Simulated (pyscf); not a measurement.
## Routes from `[NH2][Al]([Cl])[Cl]` + `[H][H]`

Candidate steps break at most two bonds and form at most two. Each was searched with GFN2-xTB (tblite) first. Single points on ωB97X-D3(BJ)/def2-SVP structures (PySCF, gas phase). Energies: ωB97M-D3(BJ)/def2-TZVP, kcal/mol, from the separated reactants, singlet surface; ΔG‡ with ideal gas, 1 atm, RRHO with modes under 100 cm⁻¹ raised to 100, one conformer, R ln 2 for chiral ones without a mode under 150 cm⁻¹.

| products | type | ΔE‡ | ΔE | ΔG‡ 298 K | ΔG‡ 900 K | ν‡ (cm⁻¹) |
|---|---|---|---|---|---|---|
| Cl–AlH–Cl + NH₃ | four-centre exchange | 18.4 | +17.4 | 28.1 | 46.7 | 1259i |
| H₂N–AlH–Cl + HCl | four-centre exchange | 36.5 | +32.9 | 44.2 | 61.0 | 763i |

Row 1: On the product side the descent ends in an adduct with a Al–N contact, 37.7 kcal/mol under the separated species and 37.1 kcal/mol under the saddle at ωB97X-D3(BJ)/def2-TZVP. Row 2: On the product side the descent ends in an adduct with a Al–Cl contact, 7.3 kcal/mol under the separated species and 8.5 kcal/mol under the saddle at ωB97X-D3(BJ)/def2-TZVP. 

Plain bond fissions and candidates not yet searched are not listed, and one of them may be faster. Each barrier is that of the saddle found; lower ones may exist.
